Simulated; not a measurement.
Breaking the F1–H2 bond in HF (multiplicity 1 held). Energies count from the point at 0.925 Å.


R- and RO- levels are restricted; in cc, def2 and unpolarised 6-31G sets they are followed outwards from rest. U- levels take the lowest unrestricted solution at each point, which mixes spins at long bonds. Active spaces are followed from rest. Full CI gives the lowest state of the spin. Levels need not reach the same state.

Cores are frozen in the correlated methods.

Run with Gaussian orbitals.

Energies in kcal/mol.

```csv
R (Å),U-MP2/cc-pVDZ,R-CCSD(T)/cc-pVDZ,"FIC-MRCISD+Q on CASSCF(8,5)/cc-pVDZ",FCI/cc-pVDZ
0.740,37.0,36.9,36.9,37.0
0.832,6.8,6.7,6.7,6.8
0.925,0.0,0.0,0.0,0.0
1.017,5.3,5.2,5.2,5.2
1.109,16.6,16.2,16.3,16.1
1.248,37.9,36.8,36.9,36.6
1.387,75.7,57.3,57.6,57.1
1.618,110.3,85.7,86.0,85.4
1.849,122.0,104.4,104.9,104.6
2.126,126.7,115.0,117.1,117.2
2.496,128.5,116.0,123.3,123.7
2.958,129.0,110.1,125.4,125.9
3.698,129.2,102.7,125.9,126.5
```

Doubts at one or more of the structures used: a spin-contaminated determinant (U-MP2/cc-pVDZ); a restricted determinant that unrestricted orbitals would lower (R-CCSD(T)/cc-pVDZ); other coupled-cluster roots lie near (R-CCSD(T)/cc-pVDZ); T1 above 0.05 (R-CCSD(T)/cc-pVDZ).
